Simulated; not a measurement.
Job for the program: R-RI-MP2/aug-cc-pV(T+d)Z on CH4S (SMILES CS) with ghost functions, monomers drawn apart or pushed together. Files ending in .json are basis or fitting sets from the Basis Set Exchange.

Input:
```yaml
crystal:
  periodic: [false, false, false]
  atoms:
    - {symbol: C, position_ang: [0.62220826, -0.96216427, 4.46443154]}
    - {symbol: S, position_ang: [-0.50945317, 0.40737349, 4.05616840]}
    - {symbol: H, position_ang: [1.62574194, -0.77041278, 4.08850909]}
    - {symbol: H, position_ang: [0.66253382, -1.02550428, 5.55056466]}
    - {symbol: H, position_ang: [0.25361146, -1.90871972, 4.07293411]}
    - {symbol: H, position_ang: [-0.40572463, 0.29807502, 2.71191243]}
basis:
  gaussian:
    orbitals: aug-cc-pV_T+d_Z.json
    fitting: {mean_field: def2-universal-JKFIT, correlation: aug-cc-pVTZ-RIFIT.json}
    ghost_atoms:
      - {symbol: N, position_ang: [-0.17450556, 0.03282820, 0.74719307]}
      - {symbol: H, position_ang: [-0.14679783, 0.95387266, 0.32494152]}
      - {symbol: H, position_ang: [0.65866395, -0.46350876, 0.45284551]}
      - {symbol: H, position_ang: [-0.97520889, -0.45671542, 0.36445364]}
magnetization: {spin_polarized: false}
correlation: {method: mp2, electrons: outside_noble_gas}
scf: {lower_state_search: off}
```

### Question
What total energy does the run end on?

### Answer
-438.1305 hartree.
